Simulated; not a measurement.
α-N2

These are PBEsol (plane waves, PAW) values and carry that method's errors.

Run with plane-wave cutoff 520 eV, 6×6×6 k mesh, Fermi–Dirac smearing 0.01 eV, scalar-relativistic PAW data made under PBE.

Cell (relaxed at this level):

```yaml
crystal:
  lattice:
    - [6.19181, 0.00000, 0.00000]
    - [0.00000, 6.19181, 0.00000]
    - [0.00000, 0.00000, 6.19181]
  atoms:
    - { symbol: N, position: [0.94873, 0.55127, 0.44873] }
    - { symbol: N, position: [0.44873, 0.94873, 0.55127] }
    - { symbol: N, position: [0.94873, 0.94873, 0.94873] }
    - { symbol: N, position: [0.05127, 0.05127, 0.05127] }
    - { symbol: N, position: [0.55127, 0.44873, 0.94873] }
    - { symbol: N, position: [0.55127, 0.05127, 0.44873] }
    - { symbol: N, position: [0.44873, 0.55127, 0.05127] }
    - { symbol: N, position: [0.05127, 0.44873, 0.55127] }
```

| Item | Value |
|---|---|
| band gap | 7.71 eV |
| smallest direct gap on the k points sampled | 7.72 eV |

Note: the cell comes from a level without a dispersion term, which matters for the spacing of layers, chains or molecules.

The computed numbers hold no vibrational or temperature effects.

It cost very roughly 100 core-seconds of CPU time.

The program is a quantum-chemistry and plane-wave code.
